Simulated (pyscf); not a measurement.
H₃C–In [singlet] + silanol (HO–SiH₃) -> H₃C–InH–SiH₂–OH, an insertion (singlet surface; H–Si broken, In–Si, H–In formed). PySCF, gas phase, ωB97X-D3(BJ)/def2-SVP geometries. Energies in eV from the separated reactants.

Small-basis levels: PySCF, no dispersion term, spherical d functions. AM1 to PM7: differences of heats of formation from MOPAC, which are fitted to 298 K values and so differ in kind from electronic energies by zero-point and thermal terms. GFN2-xTB: tblite. Cost: rough CPU time at the saddle relative to B3LYP/6-31G*+LANL2DZ, from one job on a shared machine.

```csv
level,barrier,reaction energy,cost
HF/6-31G*+LANL2DZ,2.04,+0.25,0.09
MP2/6-31G*+LANL2DZ,1.62,+0.12,0.1
SVWN5/6-31G*+LANL2DZ,0.52,-0.40,0.9
PBE/6-31G*+LANL2DZ,0.82,-0.22,1
B3LYP/6-31G*+LANL2DZ,1.25,-0.06,1
M06-2X/6-31G*+LANL2DZ,1.25,-0.10,2
B3LYP/6-311+G**+LANL2DZ,1.31,-0.04,2
PBE/def2-SVP,0.88,-0.05,2
B3LYP/def2-SVP,1.34,+0.21,2
GFN2-xTB,1.68,+0.74,–
PM3,1.17,-0.46,–
PM7,10.52,+7.64,–
ωB97M-D3(BJ)/def2-TZVP,1.15,-0.04,–
```

Against the last row the barrier runs from -0.63 (SVWN5/6-31G*+LANL2DZ) to +9.37 eV (PM7). ωB97M-D3(BJ)/def2-TZVP has limits of its own. On the reactant side the descent ends in a complex (not fully relaxed), 0.22 eV under the separated species and 1.10 eV under the saddle at ωB97X-D3(BJ)/def2-TZVP. The reactants may also form a dative adduct at H₃C–In [singlet]; it and routes through it were not searched. At ωB97X-D3(BJ)/def2-TZVP the barrier from the zero used here is 0.87 eV. The same reactants have a lower exit, to H₃Si–O–In [singlet] + CH₄ (barrier +0.04 eV at ωB97M-D3(BJ)/def2-TZVP, against +1.15 eV here). One saddle was located; it need not be the lowest between these sides. In the def2 sets elements past Kr carry core potentials, without spin-orbit coupling.
